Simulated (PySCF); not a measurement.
## The first ionisation energy along group 16

Calculated with PySCF 2.14 from differences of total energies of unrestricted determinants, without spin-orbit coupling. Values in eV. The last column holds reference values (NIST; (s) semi-empirical, (t) theoretical, else measured). Unmarked ones compare directly (S terms, centres of terms, or small fine structure); those marked * lie between the lowest fine-structure levels and include a spin-orbit shift.

```tsv
element	configurations	MP2 (valence and next inner shell)	CCSD (valence and next inner shell)	CCSD(T) (valence and next inner shell)	PBE0	r2SCAN	SCS-MP2 (valence)	reference
O (aug-cc-pwCVDZ, non-relativistic)	[He] 2s2 2p4 → [He] 2s2 2p3	13.115	13.130	13.162	13.851	13.722	13.132	13.608
S (aug-cc-pwCVDZ, non-relativistic)	[Ne] 3s2 3p4 → [Ne] 3s2 3p3	9.775	9.809	9.836	10.401	10.368	9.810	10.336
Se (aug-cc-pwCVDZ-PP with ECP10MDF, ECP)	[Ar] 3d10 4s2 4p4 → [Ar] 3d10 4s2 4p3	9.054	9.078	9.106	9.580	9.642	9.037	9.635
Po (aug-cc-pwCVDZ-PP with ECP60MDF, ECP)	[Xe] 4f14 5d10 6s2 6p4 → [Xe] 4f14 5d10 6s2 6p3	7.776	7.783	7.814	8.265	8.238	7.708	8.418 *
```

Task: Fill in the row of Te (aug-cc-pwCVDZ-PP with ECP28MDF, ECP) ([Kr] 4d10 5s2 5p4 → [Kr] 4d10 5s2 5p3).

Result: MP2 (valence and next inner shell) 8.175; CCSD (valence and next inner shell) 8.208; CCSD(T) (valence and next inner shell) 8.236; PBE0 8.705; r2SCAN 8.728; SCS-MP2 (valence) 8.152; reference 8.749 (eV).

For Po a determinant mixes LS terms or the coupling is close to jj, so these rows are model values.

"Valence" correlates the outer s and p shells and, in groups 3 to 12 and the f block, the outer d or f shell, open or full, or the next shell where the ion has no valence electron left; the wider scheme adds the next inner shell.
